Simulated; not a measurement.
Volume per atom (Å³) in related cells

A. Ag (fcc, Fm-3m)
B. Au (fcc, Fm-3m)

Plane-wave PAW calculations with the program, its PAW set soft_1. Each column's cells are at rest at that level. No structure search was made; lower ones may exist.

```
cell    PBE  r2SCAN (own geometry)
----  -----  ---------------------
A     17.85                  17.29
B     17.98                  17.54
```

With PBE the value of B exceeds that of A by 0.13 Å³. With r2SCAN (own geometry) the value of B exceeds that of A by 0.25 Å³.
